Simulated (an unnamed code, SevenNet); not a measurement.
Elastic constant C44 (GPa) of 22 halides, computed with the machine-learned potential SevenNet-0 (trained on PBE and PBE+U data) and with PBE (unnamed code, plane waves, PAW). The set holds measured phases with no doubt noted on the run or the magnetic state but for the caveats below. 4 more of the class have both values but aren't in it, for one of these reasons: built or high-temperature cells, doubts on the run or the magnetic state, unlike cells, values of zero, layered or molecular crystals. Solids without a value at one level (not run, failed, or a magnetic order lost), or held back for tests, aren't counted.

All rows, in order of the shift (worked out from unrounded values):

| solid | SevenNet-0 | PBE | shift (%) |
|---|---|---|---|
| fluorite SrCl2 | 10.4 | 8.42 | -19.4 |
| rock-salt AgBr | 8.55 | 7.48 | -12.5 |
| zinc-blende CuCl | 18.1 | 16.0 | -12.0 |
| rock-salt RbCl | 5.45 | 5.25 | -3.7 |
| rock-salt LiCl | 25.4 | 24.9 | -2.0 |
| cubic perovskite KMgF3 | 44.1 | 43.7 | -1.0 |
| rock-salt NaI | 6.93 | 7.06 | +1.8 |
| rock-salt NaF | 26.4 | 26.8 | +1.9 |
| rock-salt NaCl | 11.8 | 12.4 | +4.4 |
| cubic perovskite KZnF3 | 29.9 | 31.9 | +6.6 |
| rock-salt KBr | 4.54 | 5.23 | +15.2 |
| zinc-blende CuI | 18.9 | 21.7 | +15.3 |
| rock-salt LiBr | 16.7 | 19.2 | +15.4 |
| rock-salt KF | 10.9 | 13.6 | +25 |
| zinc-blende AgI (metastable phase) | 7.41 | 9.31 | +26 |
| rock-salt LiF | 47.6 | 60.2 | +26 |
| fluorite CdF2 | 10.5 | 15.9 | +52 |
| rock-salt KCl | 4.16 | 6.62 | +59 |
| CsCl-type TlBr | 2.64 | 5.23 | +98 |
| CsCl-type TlCl | 2.66 | 5.29 | +99 |
| rock-salt AgCl | 2.84 | 6.30 | +122 |
| rock-salt KI | 0.83 | 3.76 | +355 |

The shift from SevenNet-0 to PBE has a median of +15.3 %, and eight in ten lie between -11.2 % and +99 %; PBE is the larger in 16 of 22. Each level is at its own cell, so the shift holds the change of volume too.

The unnamed code's runs of these crystals have no spin polarisation.

Spin–orbit coupling is left out, also for the solids with elements from indium on (rock-salt KI, zinc-blende CuI, zinc-blende AgI, CsCl-type TlBr, rock-salt NaI, CsCl-type TlCl); its size isn't shown.

Each level is taken at its own relaxed cell. The unnamed code's density-functional and Hartree–Fock values are scalar-relativistic unless marked +SOC, with PAW data made under PBE.
